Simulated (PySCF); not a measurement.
Gas-phase reaction: AlF₂ + 2 AlO = 3 Al + 2 FO

Method: PySCF energies plus ideal-gas RRHO corrections (1 bar). The comparison is the NASA 1993 polynomial table, which mixes measured and estimated data. After a fit of one offset per element over all species, the range-separated, M06-2X, PBE0/def2-QZVP and CCSD(T)/def2-TZVPP enthalpies, where run, lie to one side of the table for AlF₂ (+60 kJ/mol): a fault of the table's entry, another state or a shared error of the levels is possible; this was not checked at source. † marks an energy on the PBE0/def2-TZVP geometry and frequencies; other levels use their own. 6-31G* has spherical d functions here. Open shells (unrestricted): AlF₂ (multiplicity 2), AlO (multiplicity 2), Al (multiplicity 2, electronic degeneracy 6), FO (multiplicity 2, electronic degeneracy 4). Spin-orbit splitting is ignored; it lowers the true energy and changes the entropy of Al, FO. B3LYP is the form with VWN-RPA correlation. For this reaction the table lies outside the span of B3LYP, M06-2X, PBE0, r2SCAN, ωB97M-V, ωB97X-V in their largest bases here; which side is off was not settled. The harmonic model lacks anharmonicity and excited electronic states, which grow with temperature; levels with a mode under 35 cm⁻¹ are left out. The table's entry may be an old estimate for AlF₂, AlO, FO (not checked at source).

| level | ΔH°(298 K), kJ | minus table | ΔG°(1800 K), kJ |
|---|---|---|---|
| table | 1767.3 | - | 1344.1 |
| B3LYP/6-31G* | 1551.1 | -216.2 | 1128.6 |
| B3LYP/def2-TZVP† | 1638.8 | -128.5 | 1217.3 |
| BLYP/def2-TZVP† | 1638.3 | -129.0 | 1216.8 |
| M06-2X/def2-TZVP† | 1703.6 | -63.7 | 1282.1 |
| PBE/def2-TZVP† | 1632.5 | -134.8 | 1211.0 |
| PBE0/def2-QZVP† | 1628.6 | -138.7 | 1207.1 |
| PBE0/def2-SVP† | 1548.9 | -218.4 | 1127.5 |
| PBE0/def2-TZVP | 1610.7 | -156.6 | 1189.2 |
| r2SCAN/def2-TZVP† | 1694.2 | -73.1 | 1272.8 |
| LDA/def2-TZVP† | 1752.9 | -14.4 | 1331.4 |
| ωB97M-V/def2-TZVP† | 1648.4 | -118.9 | 1226.9 |
